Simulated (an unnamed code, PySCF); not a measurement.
Gas-phase enthalpy of formation at 298 K, by the atomisation route, of Cl/C=C\Cl (SMILES; C2H2Cl2). Structures are relaxed separately at B3LYP-D3(BJ)/def2-TZVP in the unnamed code. Cores are frozen in the correlated levels unless marked. Open shells are spin-unrestricted. Spin-orbit coupling is left out. No relativistic terms. CBS(X,Y): correlation extrapolated as X^-3; Hartree-Fock from the larger set. Thermal terms are rigid-rotor harmonic-oscillator values from B3LYP-D3(BJ) frequencies (PySCF) at 298.15 K and 1 atm. 1 Eh = 627.5095 kcal/mol.

| species | count | E, CCSD(T)/CBS(cc-pV(T+d)Z,cc-pV(Q+d)Z) (unnamed code) (Eh) | E, PBE/def2-TZVPD (unnamed code) (Eh) | measured ΔHf at 0 K (kcal/mol) | H(298) - H(0) of the element (kcal/mol) |
|---|---|---|---|---|---|
| Cl/C=C\Cl | 1 | -996.82215 | -997.37239 | - | - |
| C atom | 2 | -37.78949 | -37.79605 | 169.98 | 0.25 |
| Cl atom | 2 | -459.70714 | -459.95933 | 28.59 | 1.10 |
| H atom | 2 | -0.49995 | -0.49962 | 51.63 | 1.01 |

Molecule: zero-point energy 21.37, H(298) - H(0) 3.27 kcal/mol. The route leaves out scalar relativity and anharmonic zero-point terms, the atoms' spin-orbit terms, and in the frozen-core level the core correlation. Atomic data: G2/97 table in ASE.

Question: Work out De, D0 and ΔHf at 0 and 298 K at both levels, and their errors against the measured value.

Answer: 
The atoms' values sum to 500.40 (0 K) and 4.72 (thermal), in kcal/mol.
- CCSD(T)/CBS(cc-pV(T+d)Z,cc-pV(Q+d)Z): De = 520.20; D0 = 520.20 - 21.37 = 498.83; ΔHf(0 K) = 500.40 - 498.83 = 1.57; ΔHf(298 K) = 1.57 + 3.27 - 4.72 = 0.12; error -1.0.
- PBE/def2-TZVPD: De = 541.16; D0 = 541.16 - 21.37 = 519.79; ΔHf(0 K) = 500.40 - 519.79 = -19.39; ΔHf(298 K) = -19.39 + 3.27 - 4.72 = -20.84; error -21.9.
Measured: 1.1 kcal/mol (CRC Handbook, as tabulated in the package chemicals). This is an older compilation, not checked against later work.
